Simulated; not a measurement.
in.yaml

```yaml
crystal:
  periodic: [false, false, false]
  atoms:
    - {symbol: Ge, position_ang: [0.000000, 0.000000, 0.000000]}
    - {symbol: C, position_ang: [0.000000, 0.000000, 2.304000]}
basis:
  gaussian: {orbitals: 6-31G}
magnetization: {spin_polarized: false}
correlation: {method: bccd, electrons: all}
scf: {lower_state_search: light}
output: {forces: true}
```

```sh
$ dft run in.yaml --threads 1 --pin off --events-out ev --progress --plain --max-ram 2393MiB
```

The program prints:

```
378 factors; integrals over basis functions are off by at most 5.8e-4 eV
mean field evaluation 1: about -57486.7763 eV, gradient 7.1e0 eV
mean field evaluation 2: about -57486.7768 eV, gradient 7.1e0 eV
mean field evaluation 4: about -57487.0489 eV, gradient 1.4e0 eV
mean field evaluation 8: about -57487.0950 eV, gradient 1.0e-1 eV
mean field evaluation 16: about -57487.0486 eV, gradient 1.4e0 eV
mean field evaluation 32: about -57480.4906 eV, gradient 2.7e1 eV
mean field evaluation 64: about -57485.4818 eV, gradient 1.3e0 eV
mean field evaluation 96: about -57485.2366 eV, gradient 5.9e0 eV
mean field evaluation 128: about -57485.3899 eV, gradient 1.3e-3 eV
mean field evaluation 160: about -57483.3413 eV, gradient 6.9e-2 eV
...
cycle  14  -9.59364570 eV  change    1.4e-4 eV  update   6.4e-5
cycle  15  -9.59371537 eV  change   -7.0e-5 eV  update   4.8e-5
cycle  16  -9.59368229 eV  change    3.3e-5 eV  update   3.1e-5
cycle  17  -9.59374526 eV  change   -6.3e-5 eV  update   1.6e-5
cycle  18  -9.59373184 eV  change    1.3e-5 eV  update   7.8e-6
cycle  19  -9.59372286 eV  change    9.0e-6 eV  update   3.1e-6
cycle  20  -9.59371890 eV  change    4.0e-6 eV  update   1.5e-6
cycle  21  -9.59371811 eV  change    7.9e-7 eV  update   8.0e-7
cycle  22  -9.59371856 eV  change   -4.5e-7 eV  update   5.5e-7
WARN: the results are in doubt because among natural orbitals full CI differs from the method by -0.115 eV
the calculation of the forces begins
mean field evaluation 512: about -57487.0948 eV, gradient 5.3e-2 eV
Total energy: -57496.68862533 eV, -2112.9643343256 hartree
Atom 0 at     0.000000     0.000000     0.000000 Å, force    -0.000000     0.000000     2.215236 eV/Å
Atom 1 at     0.000000     0.000000     2.304000 Å, force    -0.000000     0.000000    -2.215236 eV/Å
Dipole moment:    -0.000000     0.000000    -0.315546 e Å
In doubt: among natural orbitals full CI differs from the method by -0.115 eV
```

Forces (eV/Å):
```
Ge   0.000  0.000  2.215
C    0.000  0.000 -2.215
```

Ran on 1 thread of Arm Neoverse V1, shared host: 9.5 s wall, 0.22 GiB peak host memory.
